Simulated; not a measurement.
# CN+: the potential curve near its minimum, part 2 of 3

The task, for CN+: the potential curve near its minimum. Charge +1.

Gaussian bases. The steps go on from the part before.

**22. Bond length 1.0297 Å, r2SCAN-D4/def2-QZVPP**

input.yaml

```yaml
crystal:
  periodic: [false, false, false]
  atoms:
    - { symbol: C, position_ang: [0.0, 0.0, 0.0] }
    - { symbol: "N", position_ang: [0.0, 0.0, 1.0297] }
total_charge: 1
basis:
  gaussian: { orbitals: def2-QZVPP.json }
hamiltonian:
  xc: r2scan
  dispersion: d4
```

Command:

```
dft run input.yaml --threads 2 --pin off --max-ram 5120MiB --backend cpu --events-out ev --progress --plain --runs-dir out
```

Output, shortened:

```text
Warning: RAYON_NUM_THREADS=2 ignored (pool sized by the plan → 2); use --threads N
[...]
Functional definition: r2SCAN
[...]
338 factors; their error is unknown
[...]
mean field -2505.90677947 eV, -92.0903755808 hartree, gradient 3.8e-5 eV, S^2 0.000000; 0 other end points of the search recorded, 0 dependent functions left out
reference -2505.90678576 eV, -92.0903758121 hartree; 6, 6 occupied and 108, 108 virtual orbitals, 338 factors
Total energy: -2505.90858800 eV, -92.0904420432 hartree
```

It took 0.79 s on 2 threads of Intel Xeon at 2.70GHz, shared host; peak memory 0.11 GiB.

**23. Bond length 1.0765 Å, r2SCAN-D4/def2-QZVPP**

input.yaml: that of step 22 with these lines changed.

```diff
@@ -4,3 +4,3 @@
     - { symbol: C, position_ang: [0.0, 0.0, 0.0] }
-    - { symbol: "N", position_ang: [0.0, 0.0, 1.0297] }
+    - { symbol: "N", position_ang: [0.0, 0.0, 1.0765] }
 total_charge: 1
```

Command:

```
dft run input.yaml --threads 2 --pin off --max-ram 5120MiB --backend cpu --events-out ev --progress --plain --runs-dir out
```

Output, shortened:

```text
Warning: RAYON_NUM_THREADS=2 ignored (pool sized by the plan → 2); use --threads N
[...]
[... 1 set-up line as earlier in the session ...]
[...]
338 factors; their error is unknown
[...]
mean field -2506.80178972 eV, -92.1232666011 hartree, gradient 3.3e-5 eV, S^2 0.000000; 0 other end points of the search recorded, 0 dependent functions left out
reference -2506.80179613 eV, -92.1232668367 hartree; 6, 6 occupied and 108, 108 virtual orbitals, 338 factors
Total energy: -2506.80359744 eV, -92.1233330334 hartree
```

It took 0.87 s on 2 threads of Intel Xeon at 2.70GHz, shared host; peak memory 0.11 GiB.

**24. Bond length 1.1174 Å, r2SCAN-D4/def2-QZVPP**

input.yaml: that of step 23 with these lines changed.

```diff
@@ -4,3 +4,3 @@
     - { symbol: C, position_ang: [0.0, 0.0, 0.0] }
-    - { symbol: "N", position_ang: [0.0, 0.0, 1.0765] }
+    - { symbol: "N", position_ang: [0.0, 0.0, 1.1174] }
 total_charge: 1
```

Command:

```
dft run input.yaml --threads 2 --pin off --max-ram 5120MiB --backend cpu --events-out ev --progress --plain --runs-dir out
```

Output, shortened:

```text
Warning: RAYON_NUM_THREADS=2 ignored (pool sized by the plan → 2); use --threads N
[...]
[... 1 set-up line as earlier in the session ...]
[...]
338 factors; their error is unknown
[...]
mean field -2507.22894121 eV, -92.1389641287 hartree, gradient 8.4e-6 eV, S^2 0.000000; 0 other end points of the search recorded, 0 dependent functions left out
reference -2507.22894773 eV, -92.1389643684 hartree; 6, 6 occupied and 108, 108 virtual orbitals, 338 factors
Total energy: -2507.23074825 eV, -92.1390305363 hartree
```

Wall time 1.4 s (2 threads of Intel Xeon at 2.70GHz, shared host); peak memory 0.11 GiB.

**25. Bond length 1.1467 Å, r2SCAN-D4/def2-QZVPP**

input.yaml: that of step 24 with these lines changed.

```diff
@@ -4,3 +4,3 @@
     - { symbol: C, position_ang: [0.0, 0.0, 0.0] }
-    - { symbol: "N", position_ang: [0.0, 0.0, 1.1174] }
+    - { symbol: "N", position_ang: [0.0, 0.0, 1.1467] }
 total_charge: 1
```

Command:

```
dft run input.yaml --threads 2 --pin off --max-ram 5120MiB --backend cpu --events-out ev --progress --plain --runs-dir out
```

Output, shortened:

```text
Warning: RAYON_NUM_THREADS=2 ignored (pool sized by the plan → 2); use --threads N
[...]
[... 1 set-up line as earlier in the session ...]
[...]
338 factors; their error is unknown
[...]
mean field -2507.37579152 eV, -92.1443607780 hartree, gradient 2.6e-5 eV, S^2 0.000000; 3 other end points of the search recorded, 0 dependent functions left out
reference -2507.37579813 eV, -92.1443610208 hartree; 6, 6 occupied and 108, 108 virtual orbitals, 338 factors
Total energy: -2507.37759810 eV, -92.1444271686 hartree
```

Wall time 1.8 s (2 threads of Intel Xeon at 2.70GHz, shared host); peak memory 0.13 GiB.

**26. Bond length 1.1701 Å, r2SCAN-D4/def2-QZVPP**

input.yaml: that of step 25 with these lines changed.

```diff
@@ -4,3 +4,3 @@
     - { symbol: C, position_ang: [0.0, 0.0, 0.0] }
-    - { symbol: "N", position_ang: [0.0, 0.0, 1.1467] }
+    - { symbol: "N", position_ang: [0.0, 0.0, 1.1701] }
 total_charge: 1
```

Command:

```
dft run input.yaml --threads 2 --pin off --max-ram 5120MiB --backend cpu --events-out ev --progress --plain --runs-dir out
```

Output, shortened:

```text
Warning: RAYON_NUM_THREADS=2 ignored (pool sized by the plan → 2); use --threads N
[...]
[... 1 set-up line as earlier in the session ...]
[...]
338 factors; their error is unknown
[...]
mean field -2507.41534628 eV, -92.1458143886 hartree, gradient 1.3e-5 eV, S^2 0.000000; 3 other end points of the search recorded, 0 dependent functions left out
reference -2507.41535296 eV, -92.1458146340 hartree; 6, 6 occupied and 108, 108 virtual orbitals, 338 factors
Total energy: -2507.41715250 eV, -92.1458807661 hartree
```

It took 2 s on 2 threads of Intel Xeon at 2.70GHz, shared host; peak memory 0.13 GiB.

**27. Bond length 1.1993 Å, r2SCAN-D4/def2-QZVPP**

input.yaml: that of step 26 with these lines changed.

```diff
@@ -4,3 +4,3 @@
     - { symbol: C, position_ang: [0.0, 0.0, 0.0] }
-    - { symbol: "N", position_ang: [0.0, 0.0, 1.1701] }
+    - { symbol: "N", position_ang: [0.0, 0.0, 1.1993] }
 total_charge: 1
```

Command:

```
dft run input.yaml --threads 2 --pin off --max-ram 5120MiB --backend cpu --events-out ev --progress --plain --runs-dir out
```

Output, shortened:

```text
Warning: RAYON_NUM_THREADS=2 ignored (pool sized by the plan → 2); use --threads N
[...]
[... 1 set-up line as earlier in the session ...]
[...]
338 factors; their error is unknown
[...]
mean field -2507.38411596 eV, -92.1446666956 hartree, gradient 6.6e-5 eV, S^2 0.000000; 3 other end points of the search recorded, 0 dependent functions left out
reference -2507.38412273 eV, -92.1446669443 hartree; 6, 6 occupied and 108, 108 virtual orbitals, 338 factors
Total energy: -2507.38592175 eV, -92.1447330572 hartree
```

Wall time 1.3 s (2 threads of Intel Xeon at 2.70GHz, shared host); peak memory 0.13 GiB.

**28. Bond length 1.2344 Å, r2SCAN-D4/def2-QZVPP**

input.yaml: that of step 27 with these lines changed.

```diff
@@ -4,3 +4,3 @@
     - { symbol: C, position_ang: [0.0, 0.0, 0.0] }
-    - { symbol: "N", position_ang: [0.0, 0.0, 1.1993] }
+    - { symbol: "N", position_ang: [0.0, 0.0, 1.2344] }
 total_charge: 1
```

Command:

```
dft run input.yaml --threads 2 --pin off --max-ram 5120MiB --backend cpu --events-out ev --progress --plain --runs-dir out
```

Output, shortened:

```text
Warning: RAYON_NUM_THREADS=2 ignored (pool sized by the plan → 2); use --threads N
[...]
[... 1 set-up line as earlier in the session ...]
[...]
338 factors; their error is unknown
[...]
mean field -2507.25021206 eV, -92.1397458180 hartree, gradient 3.2e-6 eV, S^2 0.000000; 4 other end points of the search recorded, 0 dependent functions left out
reference -2507.25021894 eV, -92.1397460707 hartree; 6, 6 occupied and 108, 108 virtual orbitals, 338 factors
Total energy: -2507.25201735 eV, -92.1398121610 hartree
```

Run time: 1.8 s. Hardware: 2 threads of Intel Xeon at 2.70GHz, shared host; peak memory 0.13 GiB.

**29. Bond length 1.2754 Å, r2SCAN-D4/def2-QZVPP**

input.yaml: that of step 28 with these lines changed.

```diff
@@ -4,3 +4,3 @@
     - { symbol: C, position_ang: [0.0, 0.0, 0.0] }
-    - { symbol: "N", position_ang: [0.0, 0.0, 1.2344] }
+    - { symbol: "N", position_ang: [0.0, 0.0, 1.2754] }
 total_charge: 1
```

Command:

```
dft run input.yaml --threads 2 --pin off --max-ram 5120MiB --backend cpu --events-out ev --progress --plain --runs-dir out
```

Output, shortened:

```text
Warning: RAYON_NUM_THREADS=2 ignored (pool sized by the plan → 2); use --threads N
[...]
[... 1 set-up line as earlier in the session ...]
[...]
338 factors; their error is unknown
[...]
mean field -2506.99125187 eV, -92.1302292064 hartree, gradient 5.4e-6 eV, S^2 0.000000; 4 other end points of the search recorded, 0 dependent functions left out
reference -2506.99125887 eV, -92.1302294637 hartree; 6, 6 occupied and 108, 108 virtual orbitals, 338 factors
Total energy: -2506.99305657 eV, -92.1302955281 hartree
```

It took 2.5 s on 2 threads of Intel Xeon at 2.70GHz, shared host; peak memory 0.13 GiB.

**30. Bond length 1.3339 Å, r2SCAN-D4/def2-QZVPP**

input.yaml: that of step 29 with these lines changed.

```diff
@@ -4,3 +4,3 @@
     - { symbol: C, position_ang: [0.0, 0.0, 0.0] }
-    - { symbol: "N", position_ang: [0.0, 0.0, 1.2754] }
+    - { symbol: "N", position_ang: [0.0, 0.0, 1.3339] }
 total_charge: 1
```

Command:

```
dft run input.yaml --threads 2 --pin off --max-ram 5120MiB --backend cpu --events-out ev --progress --plain --runs-dir out
```

Output, shortened:

```text
Warning: RAYON_NUM_THREADS=2 ignored (pool sized by the plan → 2); use --threads N
[...]
[... 1 set-up line as earlier in the session ...]
[...]
338 factors; their error is unknown
[...]
mean field -2506.48920744 eV, -92.1117794142 hartree, gradient 6.5e-7 eV, S^2 0.000000; 4 other end points of the search recorded, 0 dependent functions left out
reference -2506.48921462 eV, -92.1117796778 hartree; 6, 6 occupied and 108, 108 virtual orbitals, 338 factors
Total energy: -2506.49101134 eV, -92.1118457061 hartree
```

Run time: 3.3 s. Hardware: 2 threads of Intel Xeon at 2.70GHz, shared host; peak memory 0.14 GiB.

**31. Bond length 1.0297 Å, B3LYP-D4/def2-QZVPP**

input.yaml

```yaml
crystal:
  periodic: [false, false, false]
  atoms:
    - { symbol: C, position_ang: [0.0, 0.0, 0.0] }
    - { symbol: "N", position_ang: [0.0, 0.0, 1.0297] }
total_charge: 1
basis:
  gaussian: { orbitals: def2-QZVPP.json }
hamiltonian:
  xc: { name: B3LYP }
  dispersion: d4
```

Command:

```
dft run input.yaml --threads 2 --pin off --max-ram 5120MiB --backend cpu --events-out ev --progress --plain --runs-dir out
```

Output, shortened:

```text
Warning: RAYON_NUM_THREADS=2 ignored (pool sized by the plan → 2); use --threads N
[...]
Functional definition: B3LYP
[...]
338 factors; their error is unknown
[...]
mean field -2507.36104122 eV, -92.1438187143 hartree, gradient 7.8e-5 eV, S^2 0.000000; 0 other end points of the search recorded, 0 dependent functions left out
reference -2507.36118271 eV, -92.1438239143 hartree; 6, 6 occupied and 108, 108 virtual orbitals, 338 factors
Total energy: -2507.37465049 eV, -92.1443188458 hartree
```

Run time: 0.95 s. Hardware: 2 threads of Intel Xeon at 2.70GHz, shared host; peak memory 0.12 GiB.

**32. Bond length 1.0765 Å, B3LYP-D4/def2-QZVPP**

input.yaml: that of step 31 with these lines changed.

```diff
@@ -4,3 +4,3 @@
     - { symbol: C, position_ang: [0.0, 0.0, 0.0] }
-    - { symbol: "N", position_ang: [0.0, 0.0, 1.0297] }
+    - { symbol: "N", position_ang: [0.0, 0.0, 1.0765] }
 total_charge: 1
```

Command:

```
dft run input.yaml --threads 2 --pin off --max-ram 5120MiB --backend cpu --events-out ev --progress --plain --runs-dir out
```

Output, shortened:

```text
Warning: RAYON_NUM_THREADS=2 ignored (pool sized by the plan → 2); use --threads N
[...]
[... 1 set-up line as earlier in the session ...]
[...]
338 factors; their error is unknown
[...]
mean field -2508.23008175 eV, -92.1757553648 hartree, gradient 1.3e-5 eV, S^2 0.000000; 0 other end points of the search recorded, 0 dependent functions left out
reference -2508.23022500 eV, -92.1757606291 hartree; 6, 6 occupied and 108, 108 virtual orbitals, 338 factors
Total energy: -2508.24368490 eV, -92.1762552713 hartree
```

Run time: 0.82 s. Hardware: 2 threads of Intel Xeon at 2.70GHz, shared host; peak memory 0.12 GiB.

**33. Bond length 1.1174 Å, B3LYP-D4/def2-QZVPP**

input.yaml: that of step 32 with these lines changed.

```diff
@@ -4,3 +4,3 @@
     - { symbol: C, position_ang: [0.0, 0.0, 0.0] }
-    - { symbol: "N", position_ang: [0.0, 0.0, 1.0765] }
+    - { symbol: "N", position_ang: [0.0, 0.0, 1.1174] }
 total_charge: 1
```

Command:

```
dft run input.yaml --threads 2 --pin off --max-ram 5120MiB --backend cpu --events-out ev --progress --plain --runs-dir out
```

Output, shortened:

```text
Warning: RAYON_NUM_THREADS=2 ignored (pool sized by the plan → 2); use --threads N
[...]
[... 1 set-up line as earlier in the session ...]
[...]
338 factors; their error is unknown
[...]
mean field -2508.63898115 eV, -92.1907821408 hartree, gradient 3.7e-5 eV, S^2 0.000000; 0 other end points of the search recorded, 0 dependent functions left out
reference -2508.63912598 eV, -92.1907874632 hartree; 6, 6 occupied and 108, 108 virtual orbitals, 338 factors
Total energy: -2508.65257906 eV, -92.1912818547 hartree
```

Wall time 0.62 s (2 threads of Intel Xeon at 2.70GHz, shared host); peak memory 0.12 GiB.

**34. Bond length 1.1467 Å, B3LYP-D4/def2-QZVPP**

input.yaml: that of step 33 with these lines changed.

```diff
@@ -4,3 +4,3 @@
     - { symbol: C, position_ang: [0.0, 0.0, 0.0] }
-    - { symbol: "N", position_ang: [0.0, 0.0, 1.1174] }
+    - { symbol: "N", position_ang: [0.0, 0.0, 1.1467] }
 total_charge: 1
```

Command:

```
dft run input.yaml --threads 2 --pin off --max-ram 5120MiB --backend cpu --events-out ev --progress --plain --runs-dir out
```

Output, shortened:

```text
Warning: RAYON_NUM_THREADS=2 ignored (pool sized by the plan → 2); use --threads N
[...]
[... 1 set-up line as earlier in the session ...]
[...]
338 factors; their error is unknown
[...]
mean field -2508.77534191 eV, -92.1957933063 hartree, gradient 1.6e-5 eV, S^2 0.000000; 1 other end points of the search recorded, 0 dependent functions left out
reference -2508.77548788 eV, -92.1957986703 hartree; 6, 6 occupied and 108, 108 virtual orbitals, 338 factors
Total energy: -2508.78893606 eV, -92.1962928822 hartree
```

Run time: 1.2 s. Hardware: 2 threads of Intel Xeon at 2.70GHz, shared host; peak memory 0.12 GiB.

**35. Bond length 1.1701 Å, B3LYP-D4/def2-QZVPP**

input.yaml: that of step 34 with these lines changed.

```diff
@@ -4,3 +4,3 @@
     - { symbol: C, position_ang: [0.0, 0.0, 0.0] }
-    - { symbol: "N", position_ang: [0.0, 0.0, 1.1467] }
+    - { symbol: "N", position_ang: [0.0, 0.0, 1.1701] }
 total_charge: 1
```

Command:

```
dft run input.yaml --threads 2 --pin off --max-ram 5120MiB --backend cpu --events-out ev --progress --plain --runs-dir out
```

Output, shortened:

```text
Warning: RAYON_NUM_THREADS=2 ignored (pool sized by the plan → 2); use --threads N
[...]
[... 1 set-up line as earlier in the session ...]
[...]
338 factors; their error is unknown
[...]
mean field -2508.80800685 eV, -92.1969937205 hartree, gradient 1.3e-5 eV, S^2 0.000000; 1 other end points of the search recorded, 0 dependent functions left out
reference -2508.80815370 eV, -92.1969991172 hartree; 6, 6 occupied and 108, 108 virtual orbitals, 338 factors
Total energy: -2508.82159796 eV, -92.1974931848 hartree
```

Wall time 0.79 s (2 threads of Intel Xeon at 2.70GHz, shared host); peak memory 0.12 GiB.

**36. Bond length 1.1993 Å, B3LYP-D4/def2-QZVPP**

input.yaml: that of step 35 with these lines changed.

```diff
@@ -4,3 +4,3 @@
     - { symbol: C, position_ang: [0.0, 0.0, 0.0] }
-    - { symbol: "N", position_ang: [0.0, 0.0, 1.1701] }
+    - { symbol: "N", position_ang: [0.0, 0.0, 1.1993] }
 total_charge: 1
```

Command:

```
dft run input.yaml --threads 2 --pin off --max-ram 5120MiB --backend cpu --events-out ev --progress --plain --runs-dir out
```

Output, shortened:

```text
Warning: RAYON_NUM_THREADS=2 ignored (pool sized by the plan → 2); use --threads N
[...]
[... 1 set-up line as earlier in the session ...]
[...]
338 factors; their error is unknown
[...]
mean field -2508.77012601 eV, -92.1956016254 hartree, gradient 9.9e-6 eV, S^2 0.000000; 1 other end points of the search recorded, 0 dependent functions left out
reference -2508.77027395 eV, -92.1956070620 hartree; 6, 6 occupied and 108, 108 virtual orbitals, 338 factors
Total energy: -2508.78371327 eV, -92.1961009480 hartree
```

It took 0.9 s on 2 threads of Intel Xeon at 2.70GHz, shared host; peak memory 0.12 GiB.

**37. Bond length 1.2344 Å, B3LYP-D4/def2-QZVPP**

input.yaml: that of step 36 with these lines changed.

```diff
@@ -4,3 +4,3 @@
     - { symbol: C, position_ang: [0.0, 0.0, 0.0] }
-    - { symbol: "N", position_ang: [0.0, 0.0, 1.1993] }
+    - { symbol: "N", position_ang: [0.0, 0.0, 1.2344] }
 total_charge: 1
```

Command:

```
dft run input.yaml --threads 2 --pin off --max-ram 5120MiB --backend cpu --events-out ev --progress --plain --runs-dir out
```

Output, shortened:

```text
Warning: RAYON_NUM_THREADS=2 ignored (pool sized by the plan → 2); use --threads N
[...]
[... 1 set-up line as earlier in the session ...]
[...]
338 factors; their error is unknown
[...]
mean field -2508.63098360 eV, -92.1904882360 hartree, gradient 7.5e-6 eV, S^2 0.000000; 1 other end points of the search recorded, 0 dependent functions left out
reference -2508.63113281 eV, -92.1904937194 hartree; 6, 6 occupied and 108, 108 virtual orbitals, 338 factors
Total energy: -2508.64456608 eV, -92.1909873833 hartree
```

Run time: 1.7 s. Hardware: 2 threads of Intel Xeon at 2.70GHz, shared host; peak memory 0.13 GiB.

**38. Bond length 1.2754 Å, B3LYP-D4/def2-QZVPP**

input.yaml: that of step 37 with these lines changed.

```diff
@@ -4,3 +4,3 @@
     - { symbol: C, position_ang: [0.0, 0.0, 0.0] }
-    - { symbol: "N", position_ang: [0.0, 0.0, 1.2344] }
+    - { symbol: "N", position_ang: [0.0, 0.0, 1.2754] }
 total_charge: 1
```

Command:

```
dft run input.yaml --threads 2 --pin off --max-ram 5120MiB --backend cpu --events-out ev --progress --plain --runs-dir out
```

Output, shortened:

```text
Warning: RAYON_NUM_THREADS=2 ignored (pool sized by the plan → 2); use --threads N
[...]
[... 1 set-up line as earlier in the session ...]
[...]
338 factors; their error is unknown
[...]
mean field -2508.36992486 eV, -92.1808945044 hartree, gradient 3.1e-6 eV, S^2 0.000000; 5 other end points of the search recorded, 0 dependent functions left out
reference -2508.37007545 eV, -92.1809000385 hartree; 6, 6 occupied and 108, 108 virtual orbitals, 338 factors
Total energy: -2508.38350146 eV, -92.1813934354 hartree
```

Run time: 4.2 s. Hardware: 2 threads of Intel Xeon at 2.70GHz, shared host; peak memory 0.14 GiB.

**39. Bond length 1.3339 Å, B3LYP-D4/def2-QZVPP**

input.yaml: that of step 38 with these lines changed.

```diff
@@ -4,3 +4,3 @@
     - { symbol: C, position_ang: [0.0, 0.0, 0.0] }
-    - { symbol: "N", position_ang: [0.0, 0.0, 1.2754] }
+    - { symbol: "N", position_ang: [0.0, 0.0, 1.3339] }
 total_charge: 1
```

Command:

```
dft run input.yaml --threads 2 --pin off --max-ram 5120MiB --backend cpu --events-out ev --progress --plain --runs-dir out
```

Output, shortened:

```text
Warning: RAYON_NUM_THREADS=2 ignored (pool sized by the plan → 2); use --threads N
[...]
[... 1 set-up line as earlier in the session ...]
[...]
338 factors; their error is unknown
[...]
mean field -2507.96589565 eV, -92.1660467046 hartree, gradient 7.4e-6 eV, S^2 0.000000; 7 other end points of the search recorded, 0 dependent functions left out
reference -2507.96604668 eV, -92.1660522552 hartree; 6, 6 occupied and 108, 108 virtual orbitals, 338 factors
Total energy: -2507.97946183 eV, -92.1665452527 hartree
```

Run time: 2.8 s. Hardware: 2 threads of Intel Xeon at 2.70GHz, shared host; peak memory 0.12 GiB.

**40. Bond length 1.0297 Å, CCSD(T)/def2-QZVPP**

input.yaml

```yaml
crystal:
  periodic: [false, false, false]
  atoms:
    - { symbol: C, position_ang: [0.0, 0.0, 0.0] }
    - { symbol: "N", position_ang: [0.0, 0.0, 1.0297] }
total_charge: 1
basis:
  gaussian: { orbitals: def2-QZVPP.json }
correlation:
  method: ccsd_t
```

Command:

```
dft run input.yaml --threads 2 --pin off --max-ram 5120MiB --backend cpu --events-out ev --progress --plain --runs-dir out
```

Output, shortened:

```text
Warning: RAYON_NUM_THREADS=2 ignored (pool sized by the plan → 2); use --threads N
[...]
Functional definition: HF
[...]
708 factors; integrals over basis functions are off by at most 9.9e-4 eV
[...]
mean field -2492.82683871 eV, -91.6096966239 hartree, gradient 2.5e-6 eV, S^2 0.000000; 7 other end points of the search recorded, 0 dependent functions left out; unrestricted orbitals would lower it
[...]
determinant -2492.82683871 eV, -91.6096966239 hartree, with singles and doubles -2503.30943631 eV, -91.9949249802 hartree
[...]
reference -2492.82683871 eV, -91.6096966239 hartree; 4, 4 occupied and 108, 108 virtual orbitals, 708 factors
second order -9.82556527 eV of doubles, -0.00000000 eV of singles
cycle   1  -10.19520966 eV  change   -7.2e-1 eV  update   4.4e-2
[...]
cycle  12  -10.29636465 eV  change   -8.5e-7 eV  update   1.0e-6
perturbative correction -1.55339040 eV, -0.0570860441 hartree
WARN: the results are in doubt because among natural orbitals full CI differs from the method by +0.818 eV
Total energy: -2504.67659375 eV, -92.0451670897 hartree
In doubt: among natural orbitals full CI differs from the method by +0.818 eV
```

Wall time 13 s (2 threads of Intel Xeon at 2.70GHz, shared host); peak memory 0.39 GiB.

**41. Bond length 1.0765 Å, CCSD(T)/def2-QZVPP**

input.yaml: that of step 40 with these lines changed.

```diff
@@ -4,3 +4,3 @@
     - { symbol: C, position_ang: [0.0, 0.0, 0.0] }
-    - { symbol: "N", position_ang: [0.0, 0.0, 1.0297] }
+    - { symbol: "N", position_ang: [0.0, 0.0, 1.0765] }
 total_charge: 1
```

Command:

```
dft run input.yaml --threads 2 --pin off --max-ram 5120MiB --backend cpu --events-out ev --progress --plain --runs-dir out
```

Output, shortened:

```text
Warning: RAYON_NUM_THREADS=2 ignored (pool sized by the plan → 2); use --threads N
[...]
[... 1 set-up line as earlier in the session ...]
[...]
706 factors; integrals over basis functions are off by at most 1.3e-3 eV
[...]
mean field -2493.54717170 eV, -91.6361683731 hartree, gradient 2.0e-6 eV, S^2 0.000000; 7 other end points of the search recorded, 0 dependent functions left out; unrestricted orbitals would lower it
[...]
determinant -2493.54717170 eV, -91.6361683731 hartree, with singles and doubles -2504.21693521 eV, -92.0282749499 hartree
[...]
reference -2493.54717170 eV, -91.6361683731 hartree; 4, 4 occupied and 108, 108 virtual orbitals, 706 factors
second order -10.31635361 eV of doubles, -0.00000000 eV of singles
cycle   1  -10.37995720 eV  change   -6.1e-1 eV  update   3.9e-2
[...]
cycle  11  -10.46666665 eV  change   -1.9e-6 eV  update   3.1e-6
perturbative correction -1.34725898 eV, -0.0495108542 hartree
WARN: the results are in doubt because among natural orbitals full CI differs from the method by +0.451 eV
Total energy: -2505.36109733 eV, -92.0703221321 hartree
In doubt: among natural orbitals full CI differs from the method by +0.451 eV
```

It took 12 s on 2 threads of Intel Xeon at 2.70GHz, shared host; peak memory 0.39 GiB.

(Part 2 of 3 ends here.)
